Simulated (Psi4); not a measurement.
# PBE0/6-31G(d) (spherical functions) run of C6H12 (SMILES C1CCCCC1), part 2 of 2

Psi4 1.11.

### 3 The distorted shape at the same level

input.in

```
memory 2200 mb

molecule molecule1 {
  0 1
  C     -0.711815     1.228521    -0.360965
  C      0.710675     1.364511     0.165825
  C      1.425185     0.019711     0.186795
  C      0.636985    -1.014719     0.979375
  C     -0.785505    -1.150709     0.452585
  C     -1.500015     0.194091     0.431615
  H     -0.676845     0.923181    -1.414655
  H     -1.221245     2.196611    -0.335105
  H      1.272465     2.084471    -0.437015
  H      0.678615     1.769881     1.185325
  H      1.587310    -0.443510    -1.153050
  H      2.431935     0.130191     0.601055
  H      1.146415    -1.982809     0.953515
  H      0.602015    -0.709379     2.033065
  H     -1.347295    -1.870669     1.055425
  H     -0.753445    -1.556079    -0.566915
  H     -1.624725     0.550411     1.462255
  H     -2.506765     0.083611     0.017355
  units angstrom
  symmetry c1
}

set globals {
  basis                6-31G*
  reference            rks
  puream               true
  e_convergence        1e-09
  d_convergence        1e-08
  scf_type             pk
  dft_radial_points    99
  dft_spherical_points 590
}

e, wfn = gradient("pbe0", return_wfn=True)
oeprop(wfn, "WIBERG_LOWDIN_INDICES", "MAYER_INDICES", "LOWDIN_CHARGES")
```

Run with:

```console
$ psi4 -i input.in -o input.out -n 1
```

input.out:

```text
Psi4 1.11 release

gradient() will perform analytic gradient computation.

   => Loading Basis Set <=

    Name: 6-31G*
    Role: ORBITAL
    Keyword: BASIS

         ---------------------------------------------------------
                                   SCF
                              RKS Reference
                        1 Threads,   2098 MiB Core
         ---------------------------------------------------------

  ==> Geometry <==

    Molecular point group: c1
    Full point group: C1

    Geometry (in Angstrom), charge = 0, multiplicity = 1:

       Center              X                  Y                   Z               Mass
    ------------   -----------------  -----------------  -----------------  -----------------
         C           -0.674848400816     1.122901157174    -0.666464326489    12.000000000000
         C            0.747641599184     1.258891157174    -0.139674326489    12.000000000000
         C            1.462151599184    -0.085908842826    -0.118704326489    12.000000000000
[... 14 lines of this table left out ...]
         H           -2.469798400816    -0.022008842826    -0.288144326489     1.007825032230

  Running in c1 symmetry.

  Rotational constants: A =      0.14408  B =      0.14402  C =      0.08302 [cm^-1]
  Rotational constants: A =   4319.52455  B =   4317.46755  C =   2488.91529 [MHz]
  Nuclear repulsion =  255.719805192109391

  Charge       = 0
  Multiplicity = 1
  Electrons    = 48
  Nalpha       = 24
  Nbeta        = 24

  ==> Algorithm <==

  SCF Algorithm Type is PK.
  DIIS enabled.
  MOM disabled.
  Fractional occupation disabled.
  Guess Type is SAD.
  Energy threshold   = 1.00e-09
  Density threshold  = 1.00e-08
  Integral threshold = 1.00e-12

  ==> Primary Basis <==

  Basis Set: 6-31G*
    Blend: 6-31G*
    Number of shells: 60
    Number of basis functions: 108
    Number of Cartesian functions: 114
    Spherical Harmonics?: true
    Max angular momentum: 2

  ==> DFT Potential <==

   => LibXC <=

    Version 7.1.2

   => Composite Functional: PBE0 <=

    PBE0 Hyb-GGA Exchange-Correlation Functional

    Deriv               =              1
    GGA                 =           TRUE
    Meta                =          FALSE

    Exchange Hybrid     =           TRUE
    MP2 Hybrid          =          FALSE

   => Exchange Functionals <=

    0.7500   Perdew, Burke & Ernzerhof

   => Exact (HF) Exchange <=

    0.2500               HF

   => Correlation Functionals <=

    1.0000   Perdew, Burke & Ernzerhof

   => LibXC Density Thresholds  <==

    XC_HYB_GGA_XC_PBEH:  1.00E-15

   => Molecular Quadrature <=

    Radial Scheme          =       TREUTLER
    Pruning Scheme         =           NONE
    Nuclear Scheme         =       TREUTLER

    Blocking Scheme        =         OCTREE
    BS radius alpha        =              1
    Pruning alpha          =              1
    Radial Points          =             99
    Spherical Points       =            590
    Total Points           =         964023
    Total Blocks           =           6501
    Max Points             =            256
    Max Functions          =            108
    Weights Tolerance      =       1.00E-15

  ==> Integral Setup <==

  Using in-core PK algorithm.
   Calculation information:
      Number of atoms:                  18
      Number of AO shells:              60
      Number of primitives:            138
      Number of atomic orbitals:       114
      Number of basis functions:       108

      Integral cutoff                 1.00e-12
      Number of threads:                 1

  Performing in-core PK
  Using 34650882 doubles for integral storage.
  We computed 1603137 shell quartets total.
  Whereas there are 1675365 unique shell quartets.

  ==> DiskJK: Disk-Based J/K Matrices <==

    J tasked:                  Yes
    K tasked:                  Yes
    wK tasked:                  No
    Memory [MiB]:             1037
    Schwarz Cutoff:          1E-12

  Cached 20.0% of DFT collocation blocks in 0.503 [GiB].

  Minimum eigenvalue in the overlap matrix is 5.3088414393E-03.
  Reciprocal condition number of the overlap matrix is 8.7364543652E-04.
    Using symmetric orthogonalization.

  ==> Pre-Iterations <==

  SCF Guess: Superposition of Atomic Densities via on-the-fly atomic UHF (no occupation information).

   -------------------------
    Irrep   Nso     Nmo
   -------------------------
     A        108     108
   -------------------------
    Total     108     108
   -------------------------

  ==> Iterations <==

                        Total Energy        Delta E     RMS |[F,P]|

   @RKS iter SAD:  -234.96945692371651   -2.34969e+02   0.00000e+00
   @RKS iter   1:  -235.11475530359499   -1.45298e-01   8.13789e-03 DIIS/ADIIS
   @RKS iter   2:  -234.85958165408732    2.55174e-01   1.03809e-02 DIIS/ADIIS
   @RKS iter   3:  -235.54736313897490   -6.87781e-01   6.35419e-04 DIIS/ADIIS
   @RKS iter   4:  -235.54936389422608   -2.00076e-03   2.02468e-04 DIIS/ADIIS
   @RKS iter   5:  -235.54954695407753   -1.83060e-04   1.00478e-04 DIIS/ADIIS
   @RKS iter   6:  -235.54960801488056   -6.10608e-05   6.91366e-06 DIIS
   @RKS iter   7:  -235.54960831780579   -3.02925e-07   1.72448e-06 DIIS
   @RKS iter   8:  -235.54960833385229   -1.60465e-08   4.36067e-07 DIIS
   @RKS iter   9:  -235.54960833493254   -1.08025e-09   5.28353e-08 DIIS
   @RKS iter  10:  -235.54960833494650   -1.39551e-11   2.20065e-08 DIIS
   @RKS iter  11:  -235.54960833494971   -3.21165e-12   3.47230e-09 DIIS
  Energy and wave function converged.

  ==> Post-Iterations <==

   Electrons on quadrature grid:
      Ntotal   =   47.9999986491 ; deviation = -1.351e-06

    Orbital Energies [Eh]
    ---------------------

    Doubly Occupied:

       1A    -10.243993     2A    -10.215573     3A    -10.215543
       4A    -10.212322     5A    -10.212065     6A    -10.211973
       7A     -0.850837     8A     -0.758920     9A     -0.754379
[... 4 lines of this table left out ...]
      22A     -0.305568    23A     -0.303047    24A     -0.301887

    Virtual:

      25A      0.070677    26A      0.103467    27A      0.138408
      28A      0.149720    29A      0.167286    30A      0.178114
      31A      0.187860    32A      0.187945    33A      0.189494
[... 24 lines of this table left out ...]
     106A      2.731080   107A      2.731738   108A      2.806263

    Final Occupation by Irrep:
              A
    DOCC [    24 ]
    NA   [    24 ]
    NB   [    24 ]

  @RKS Final Energy:  -235.54960833494971

   => Energetics <=

    Nuclear Repulsion Energy =            255.7198051921093906
    One-Electron Energy =                -822.5563002897843035
    Two-Electron Energy =                 359.2182474657839748
    DFT Exchange-Correlation Energy =     -27.9313607030587008
    Empirical Dispersion Energy =           0.0000000000000000
    VV10 Nonlocal Energy =                  0.0000000000000000
    Total Energy =                       -235.5496083349497098

Computation Completed

Properties will be evaluated at   0.000000,   0.000000,   0.000000 [a0]

Properties computed using the SCF density matrix

 Multipole Moments:

 ------------------------------------------------------------------------------------
     Multipole            Electronic (a.u.)      Nuclear  (a.u.)        Total (a.u.)
 ------------------------------------------------------------------------------------

 L = 1.  Multiply by 2.5417464519 to convert [e a0] to [Debye]
 Dipole X            :         -0.0772723            0.0300311           -0.0472413
 Dipole Y            :          0.1379696           -0.0858039            0.0521657
 Dipole Z            :          0.3964454           -0.2481828            0.1482627
 Magnitude           :                                                    0.1641183

 ------------------------------------------------------------------------------------

	total time  =         92 seconds =       1.53 minutes

         ------------------------------------------------------------
                                   SCF GRAD
         ------------------------------------------------------------

  ==> Geometry <==

    Molecular point group: c1
    Full point group: C1

    Geometry (in Angstrom), charge = 0, multiplicity = 1:

       Center              X                  Y                   Z               Mass
    ------------   -----------------  -----------------  -----------------  -----------------
         C           -0.674848400816     1.122901157174    -0.666464326489    12.000000000000
         C            0.747641599184     1.258891157174    -0.139674326489    12.000000000000
         C            1.462151599184    -0.085908842826    -0.118704326489    12.000000000000
[... 14 lines of this table left out ...]
         H           -2.469798400816    -0.022008842826    -0.288144326489     1.007825032230

  Nuclear repulsion =  255.719805192109391

  ==> Basis Set <==

  Basis Set: 6-31G*
    Blend: 6-31G*
    Number of shells: 60
    Number of basis functions: 108
    Number of Cartesian functions: 114
    Spherical Harmonics?: true
    Max angular momentum: 2

  ==> DirectJKGrad: Integral-Direct SCF Gradients <==

    Gradient:                    1
    J tasked:                  Yes
    K tasked:                  Yes
    wK tasked:                  No
    Integrals threads:           1
    Schwarz Cutoff:          1E-12

  ==> DFT Potential <==

   => LibXC <=

    Version 7.1.2

   => Composite Functional: PBE0 <=

    PBE0 Hyb-GGA Exchange-Correlation Functional

    Deriv               =              1
    GGA                 =           TRUE
    Meta                =          FALSE

    Exchange Hybrid     =           TRUE
    MP2 Hybrid          =          FALSE

   => Exchange Functionals <=

    0.7500   Perdew, Burke & Ernzerhof

   => Exact (HF) Exchange <=

    0.2500               HF

   => Correlation Functionals <=

    1.0000   Perdew, Burke & Ernzerhof

   => LibXC Density Thresholds  <==

    XC_HYB_GGA_XC_PBEH:  1.00E-15

   => Molecular Quadrature <=

    Radial Scheme          =       TREUTLER
    Pruning Scheme         =           NONE
    Nuclear Scheme         =       TREUTLER

    Blocking Scheme        =         OCTREE
    BS radius alpha        =              1
    Pruning alpha          =              1
    Radial Points          =             99
    Spherical Points       =            590
    Total Points           =         964023
    Total Blocks           =           6501
    Max Points             =            256
    Max Functions          =            108
    Weights Tolerance      =       1.00E-15

  -Total Gradient:
     Atom            X                  Y                   Z
    ------   -----------------  -----------------  -----------------
       1        0.001092048811    -0.001101283536     0.001072649049
       2       -0.001305228299     0.002382142649     0.007717229188
       3       -0.006993184874     0.021840127856     0.063211249732
[... 14 lines of this table left out ...]
      18        0.001954542033     0.000200884585     0.000764452300

	total time  =         33 seconds =       0.55 minutes

Properties will be evaluated at   0.000000,   0.000000,   0.000000 [a0]
OEProp: No title given, name of density matrix used for the following properties is 'SCF density'
  Lowdin Charges: (a.u.)
   Center  Symbol    Alpha    Beta     Spin     Total
       1     C     3.12721  3.12721  0.00000 -0.25441
       2     C     3.12906  3.12906  0.00000 -0.25813
       3     C     3.09974  3.09974  0.00000 -0.19949
[... 14 lines of this table left out ...]
      18     H     0.43487  0.43487  0.00000  0.13026

  Total alpha = 24.00000, Total beta = 24.00000, Total charge =  0.00000

  Mayer Bond Indices:

  Irrep: 1 Size: 18 x 18

                 1                   2                   3                   4                   5

    1     0.00000000000000     1.00471635727767    -0.00697323280435    -0.00104913052599    -0.00853378563611
    2     1.00471635727767     0.00000000000000     0.99488050055554    -0.00760246189980    -0.00104788862886
    3    -0.00697323280435     0.99488050055554     0.00000000000000     0.99487242522908    -0.00697303166302
[... 14 lines of this table left out ...]
   18    -0.00898210891676     0.00688014712882     0.00005857820856     0.00688079131142    -0.00898191663899

                 6                   7                   8                   9                  10

    1     1.00501687987266     0.93161729467319     0.93707499753310    -0.00901840448000    -0.01142238348239
    2    -0.00788489393778    -0.01123475967870    -0.00893119716642     0.93572626152638     0.92541243883035
    3    -0.00135459185893     0.00116270164857     0.00689416937537    -0.00864156027163    -0.01127470779358
[... 14 lines of this table left out ...]
   18     0.93723306793881    -0.00010831701686    -0.00000352754718     0.00191747070305     0.00013981633455

                11                  12                  13                  14                  15

    1     0.00036375761602     0.00669149802866     0.00009690461011    -0.00020275294264     0.00689722566869
    2    -0.00300929244236    -0.00886368227991     0.00656470497849     0.00002651181582     0.00013088029782
    3     0.93625792484685     0.92773248554822    -0.00864112827856    -0.01127055720470     0.00689397202269
[... 14 lines of this table left out ...]
   18     0.00003577811289     0.00003100085683     0.00191716735782     0.00013964814105    -0.00000351941446

                16                  17                  18

    1     0.00019068116577    -0.01136503474366    -0.00898210891676
    2    -0.00019069296578     0.00022886630839     0.00688014712882
    3     0.00116370367240    -0.00010492274763     0.00005857820856
[... 14 lines of this table left out ...]
   18    -0.00010834338365    -0.01262511064739     0.00000000000000

  Atomic Valences:

 #  #
 Irrep: 1
      1:    3.835118762913991
      2:    3.825801799719682
      3:    3.814682728484875
      4:    3.825797990034197
      5:    3.835120239117565
      6:    3.837635752798620
      7:    0.927494716642685
      8:    0.924352148135062
      9:    0.923752541777253
     10:    0.924751290880975
     11:    0.973593673564328
     12:    0.922878344278755
     13:    0.923749367961806
     14:    0.924753334765669
     15:    0.924355681873283
     16:    0.927493876011555
     17:    0.926529055555807
     18:    0.924420622528511

  Wiberg Bond Indices using Orthogonal Lowdin Orbitals:

  Irrep: 1 Size: 18 x 18

                 1                   2                   3                   4                   5

    1     0.00000000000000     1.08647770359719     0.04310875308674     0.00862916631682     0.04181109035833
    2     1.08647770359719     0.00000000000000     1.09758565693092     0.04339921524328     0.00863251155350
    3     0.04310875308674     1.09758565693092     0.00000000000000     1.09757267560839     0.04311451553848
[... 14 lines of this table left out ...]
   18     0.02280610092700     0.01142725947700     0.00063079977643     0.01142792610599     0.02280800207143

                 6                   7                   8                   9                  10

    1     1.08716758187151     0.91368951188403     0.91630392921049     0.02271936109262     0.01995109685932
    2     0.04200758343641     0.02010857988762     0.02280170468571     0.91540142099067     0.90784077588826
    3     0.00846678677974     0.00378058453945     0.01150726900721     0.02306862857250     0.01913481593663
[... 14 lines of this table left out ...]
   18     0.91604077941487     0.00186887381563     0.00151457496810     0.00069159035246     0.00018295951476

                11                  12                  13                  14                  15

    1     0.00382979967713     0.01111390874309     0.00062399066729     0.00029427856039     0.01141129286403
    2     0.01972805958335     0.02353334825135     0.01107549145504     0.00295122110406     0.00063480881314
    3     0.89937873743724     0.91917019398125     0.02306758837341     0.01913280768732     0.01150687699711
[... 14 lines of this table left out ...]
   18     0.00007356129493     0.00025393117015     0.00069128563331     0.00018267546043     0.00151547713719

                16                  17                  18

    1     0.00316315325898     0.02016755334611     0.02280610092700
    2     0.00031267971261     0.00319687581493     0.01142725947700
    3     0.00378341589383     0.00030681976905     0.00063079977643
[... 14 lines of this table left out ...]
   18     0.00186861668957     0.00694180234160     0.00000000000000

  Atomic Valences:

 #  #
 Irrep: 1
      1:    4.213268272321061
      2:    4.217114896425044
      3:    4.224316925915703
      4:    4.217107486190538
      5:    4.213274369671313
      6:    4.213819132248821
      7:    1.003117666735557
      8:    1.001139028907430
      9:    1.000821053163751
     10:    1.001913097207594
     11:    1.005305555171775
     12:    1.002869599850944
     13:    1.000821785340239
     14:    1.001910890850888
     15:    1.001138324488054
     16:    1.003120982969659
     17:    1.002978287899301
     18:    1.000926216150855

    Psi4 run time: 0:02:05.26
```

Wall time 2.1 min (1 thread of AMD EPYC 7R43 (Zen 3), shared host); peak memory 1.1 GiB.

### 4 Results

This closing draws on all 2 parts.

At PBE0/6-31G* (spherical functions):

| quantity | value |
| --- | --- |
| first shape: total energy | -235.58504 Eh |
| first shape: dipole moment | 0.00 D |
| first shape: HOMO energy | -8.17 eV |
| first shape: LUMO energy | 2.74 eV |
| first shape: HOMO–LUMO gap | 10.91 eV |
| first shape: largest force on an atom | 0.112 eV/Å |
| distorted shape: total energy | -235.54961 Eh |
| distorted shape: dipole moment | 0.42 D |
| distorted shape: HOMO energy | -8.21 eV |
| distorted shape: LUMO energy | 1.92 eV |
| distorted shape: HOMO–LUMO gap | 10.14 eV |
| distorted shape: largest force on an atom | 4.384 eV/Å |
| energy change with the C3–H11 bond stretched from 1.098 to 1.427 Å | 0.964 eV |

With the C3–H11 bond stretched from 1.098 to 1.427 Å the energy rises by 0.96 eV (93.0 kJ/mol). The first shape isn't relaxed at this level, so the change isn't measured from a minimum.
